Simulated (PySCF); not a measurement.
Isomers of C4H6O, mass 70.042 u with the commonest isotopes. Theory: PBE0-D3(BJ)/def2-SVP geometry optimisation, gas phase (PySCF). One conformer each, none proved a minimum here; rigid rotors.

Question: Order these by rotational constant C, smallest first.
A. `[OH:1][C@:2]12[CH2:3][C@H:4]1[CH2:5]2` with H–O1–C2–C3 -97°
B. `[O:1]=[C:2]1[CH2:3][CH2:4][CH2:5]1` with O1–C2–C3–C4 166°, C2–C3–C4–C5 10°, C3–C4–C5–C2 -10°, O1–C2–C5–C4 -166° (cyclobutanone)
C. `[OH:1][C@H:2]1[CH:3]=[CH:4][CH2:5]1` with H–O1–C2–C3 -44°
D. `[CH2:1]=[CH:2][C@@H:3]1[CH2:4][O:5]1` with C1–C2–C3–C4 -145° (butadiene monoxide)
E. `[CH2:1]=[C:2]=[CH:3][O:4][CH3:5]` with C2–C3–O4–C5 -161°

Answer: E (2230 MHz), D (3048 MHz), B (3610 MHz), C (3818 MHz), A (4386 MHz).

Question: Order these by radius of gyration √(Σ m r²/M), smallest first.
A. `[OH:1][C@H:2]1[CH:3]=[CH:4][CH2:5]1` with H–O1–C2–C3 -44°
B. `[OH:1][C@:2]12[CH2:3][C@H:4]1[CH2:5]2` with H–O1–C2–C3 -97°
C. `[O:1]=[C:2]1[CH2:3][CH2:4][CH2:5]1` with O1–C2–C3–C4 166°, C2–C3–C4–C5 10°, C3–C4–C5–C2 -10°, O1–C2–C5–C4 -166°
D. `[CH2:1]=[C:2]=[CH:3][O:4][CH3:5]` with C2–C3–O4–C5 -161°
E. `[CH2:1]=[CH:2][C@@H:3]1[CH2:4][O:5]1` with C1–C2–C3–C4 -145° (butadiene monoxide)

Answer: B (1.360 Å), A (1.421 Å), C (1.441 Å), E (1.593 Å), D (1.816 Å).

Question: Order these by dipole moment, largest first.
A. `[OH:1][C@:2]12[CH2:3][C@H:4]1[CH2:5]2` with H–O1–C2–C3 -97°
B. `[CH2:1]=[CH:2][C@@H:3]1[CH2:4][O:5]1` with C1–C2–C3–C4 -145° (butadiene monoxide)
C. `[OH:1][C@H:2]1[CH:3]=[CH:4][CH2:5]1` with H–O1–C2–C3 -44°
D. `[O:1]=[C:2]1[CH2:3][CH2:4][CH2:5]1` with O1–C2–C3–C4 166°, C2–C3–C4–C5 10°, C3–C4–C5–C2 -10°, O1–C2–C5–C4 -166° (cyclobutanone)

Answer: D (2.76 D), B (1.80 D), C (1.51 D), A (1.02 D).

```json
{"SMILES": "C=C[C@@H]1CO1", "point group": "C1", "Ia (u·Å²)": "28.47", "Ib (u·Å²)": "161.35", "Ic (u·Å²)": "165.80", "κ": "-0.99", "μa (D)": "0.70", "μb (D)": "1.65", "μc (D)": "0.23"}
{"SMILES": "O[C@H]1C=CC1", "point group": "–", "Ia (u·Å²)": "46.23", "Ib (u·Å²)": "104.05", "Ic (u·Å²)": "132.38", "κ": "-0.71", "μa (D)": "1.30", "μb (D)": "0.09", "μc (D)": "0.77"}
{"SMILES": "O[C@]12C[C@H]1C2", "point group": "Cs", "Ia (u·Å²)": "57.37", "Ib (u·Å²)": "86.51", "Ic (u·Å²)": "115.23", "κ": "-0.34", "μa (D)": "0.45", "μb (D)": "0.00", "μc (D)": "0.91"}
{"SMILES": "O=C1CCC1", "point group": "Cs", "Ia (u·Å²)": "46.62", "Ib (u·Å²)": "104.16", "Ic (u·Å²)": "139.98", "κ": "-0.66", "μa (D)": "2.74", "μb (D)": "0.00", "μc (D)": "0.29"}
{"SMILES": "C=C=COC", "point group": "C1", "Ia (u·Å²)": "14.56", "Ib (u·Å²)": "220.68", "Ic (u·Å²)": "226.60", "κ": "-1.00", "μa (D)": "0.99", "μb (D)": "1.14", "μc (D)": "0.22"}
```

Time and hardware: 5 timed runs behind this (PBE0-D3(BJ)/def2-SVP geometry optimisation; inputs of 11 atoms) needed 14 to 33 s of wall time each (median 19 s), on one thread of Arm Neoverse V2 or Intel Xeon Platinum 8488C (where recorded). Some hosts were shared with other jobs.
